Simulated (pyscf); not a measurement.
PySCF, gas phase, ωB97X-D3(BJ)/def2-SVP geometries.

### Question
PBE/def2-TZVP puts the barrier of `[NH2][SiH2][OH]` + `[AlH3]` → `[OH][SiH2][NH][AlH2]` + `[H][H]` (four-centre exchange; singlet surface; H–N, Al–H broken, Al–N, H–H formed) at -0.09 eV and the reaction energy at -1.00 eV, from the separated reactants. What do r²SCAN/def2-TZVP, B3LYP-D3(BJ)/def2-TZVP, ωB97M-D3(BJ)/def2-TZVP give on the same structures?

### Answer
r²SCAN: ΔE‡ = -0.18 eV, ΔE = -1.18 eV; B3LYP-D3(BJ): ΔE‡ = 0.01 eV, ΔE = -1.05 eV; ωB97M-D3(BJ): ΔE‡ = 0.07 eV, ΔE = -1.06 eV. PBE's barrier lies among them. Its reaction energy lies over all of them, by 0.06 to 0.18 eV. On the reactant side the descent ends in an adduct with a Al–N contact, 1.39 eV under the separated species and 1.34 eV under the saddle at ωB97X-D3(BJ)/def2-TZVP. At PBE, r²SCAN the saddle lies under the separated reactants, which points to a path from their complex (located at ωB97X-D3(BJ) alone). What is counted as formed (Al–N) is already present as a longer contact in the reactant adduct; forming that adduct is a step of its own. At the saddle there is also a short Al–H contact that neither side keeps. At ωB97X-D3(BJ) the barrier from the zero used here is -0.04 eV. HO–SiH₂–NH–AlH₂ is closed into a four-membered ring by a dative Al–O contact. HO–SiH₂–NH–AlH₂ lies 0.75 eV over its isomer H₂N–AlH–O–SiH₃ (electronic energy, ωB97M-D3(BJ)). This is the saddle that the search found; another between the same sides may lie lower.
